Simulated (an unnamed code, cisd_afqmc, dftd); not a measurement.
System: C2H4O, charge 0, singlet. C2H4O (acetaldehyde, SMILES C(C)=O).
B3LYP-D3(BJ)/def2-TZVP minimum from the unnamed code:
```
C
H 1 1.0882
H 1 1.0940 2 110.16
H 1 1.0940 2 110.16 3 -117.38
C 1 1.5004 2 110.92 4 -121.31
O 5 1.2031 1 124.76 2 0.00
H 5 1.1115 6 120.23 1 180.00
```

Property: enthalpy of formation at 298 K (by atomisation, with harmonic B3LYP-D3(BJ) thermal terms and the atoms' measured values of the G2/97 table; no spin-orbit terms), in kcal/mol. Radicals and triplets start from unrestricted determinants; spin-orbit coupling is neglected. Correlated methods leave the cores frozen. Rows without X2C or -DK are non-relativistic. AFQMC is phaseless with a CISD trial state; ± is one standard error, without the phaseless bias. Outlying blocks are dropped, and bars are widened where a walk drifts. Over all cases where full CI ran beside it in this data, AFQMC minus full CI had a median of +0.1 mEh and passed +0.4 mEh in a tenth of the cases. CBS(X,Y): correlation extrapolated as X^-3, Hartree-Fock from the larger set (Q,5: extrapolated as (X+1)exp(-9√X)). A bracket is a step between two methods taken in the basis named. The functionals are non-relativistic, so their misses hold any scalar relativity. Double hybrids freeze cores in their MP2 part. '+ core + X2C': CCSD(T) terms for core correlation (cc-pwCVTZ) and scalar relativity (cc-pVTZ-DK). Where a partner has so few electrons that a lower coupled-cluster level is exact, that level stands in.

Measured: -39.5 kcal/mol, -165.4 kJ/mol (Active Thermochemical Tables 1.112 (ions: stationary electron), as tabulated in the package chemicals); atomic spin-orbit terms, which the calculations lack, would raise the computed values.

```
level                                                                                   program  enthalpy of formation at 298 K (kcal/mol)  error against that value
--------------------------------------------------------------------------  -------------------  -----------------------------------------  ------------------------
PBE/def2-TZVPD                                                                          unnamed                                      -56.2                     -16.7
r2SCAN/def2-TZVPD                                                                       unnamed                                      -40.0                      -0.5
B2GP-PLYP-D3(BJ)/def2-TZVPD                                                     unnamed + dftd3                                      -31.0                       8.5
MP2/cc-pVQZ                                                                             unnamed                                      -44.7                      -5.2
CCSDT(Q)/cc-pVDZ                                                                        unnamed                                        9.0                      48.5
AFQMC/CISD/cc-pVDZ                                                                   cisd_afqmc                                  9.2 ± 0.3                      48.7
CCSD(T)/CBS(cc-pVQZ,cc-pV5Z) + [AFQMC/CISD - CCSD(T)]/cc-pVDZ + core + X2C  unnamed + cisd_afqmc                                -40.2 ± 0.3                      -0.7
CCSD(T)/CBS(cc-pVQZ,cc-pV5Z) + [CCSDT(Q) - CCSD(T)]/cc-pVDZ + core + X2C                unnamed                                      -40.4                      -0.9
```
